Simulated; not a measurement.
Reaction: C2H4O (acetaldehyde, SMILES CC=O) → C2H3O (SMILES C[C]=O, doublet) + H (doublet) (the C-H bond breaks)
Each species at its own B3LYP-D3(BJ)/def2-TZVP minimum.

Quantity: bond dissociation energy (enthalpy at 298 K, B3LYP-D3(BJ) rigid-rotor harmonic-oscillator terms), in kcal/mol. Open shells are spin-unrestricted; no spin-orbit coupling. CBS(X,Y): correlation extrapolated as X^-3, Hartree-Fock from the larger set. A bracket is a step between two methods taken in the basis named. Functionals run without relativity, which enters their misses. 'core' is core correlation in cc-pwCVTZ, 'X2C' scalar relativity in cc-pVTZ-DK, both at CCSD(T). For partners of very few electrons the exact lower level stands in for a higher one.

From measured enthalpies of formation at 298 K: 89.3 kcal/mol (Active Thermochemical Tables 1.112 (ions: stationary electron), as tabulated in the package chemicals). The calculations leave out spin-orbit terms.

Q: What does PBE/def2-TZVPD give here, and how do the other levels compare?

A: PBE gives 84.5 kcal/mol, 4.8 kcal/mol below it. Errors of the others: r2SCAN/def2-TZVPD -4.4; PBE0/def2-TZVPD -3.7; wB97M-V/def2-TZVPD -0.8; CCSD(T)/CBS(cc-pVTZ,cc-pVQZ) + core + X2C 0.3; CCSD(T)/CBS(cc-pVTZ,cc-pVQZ) + [CCSDT(Q) - CCSD(T)]/cc-pVDZ + core + X2C 0.1 kcal/mol. Nearer than PBE: r2SCAN/def2-TZVPD, PBE0/def2-TZVPD, wB97M-V/def2-TZVPD, CCSD(T)/CBS(cc-pVTZ,cc-pVQZ) + core + X2C, CCSD(T)/CBS(cc-pVTZ,cc-pVQZ) + [CCSDT(Q) - CCSD(T)]/cc-pVDZ + core + X2C.
